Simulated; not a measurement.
Pulling on the Na1–Cl2 bond in NaCl (multiplicity 1 held). Energies count from the point at 2.363 Å.


Restricted levels (R-, RO-) in cc, def2 and unpolarised 6-31G sets keep to the state of the molecule at rest. Unrestricted levels (U-) break spin symmetry where that is lower. Levels need not reach the same state.

Frozen-core correlation.

Run with an electronic-structure code. Values without a source in brackets are computed.

### Question
One of these levels gives 78.87 kcal/mol for the energy at R = 9.452 Å. Which?
A. U-MP2/6-31G
B. R-HF/6-31G
C. U-HF/6-31G

### Answer
A, U-MP2/6-31G. The others give 94.77 (R-HF/6-31G), 66.86 (U-HF/6-31G)

Doubts at one or more of the structures used: a restricted determinant that unrestricted orbitals would lower (R-HF/6-31G); a spin-contaminated determinant (U-HF/6-31G, U-MP2/6-31G).
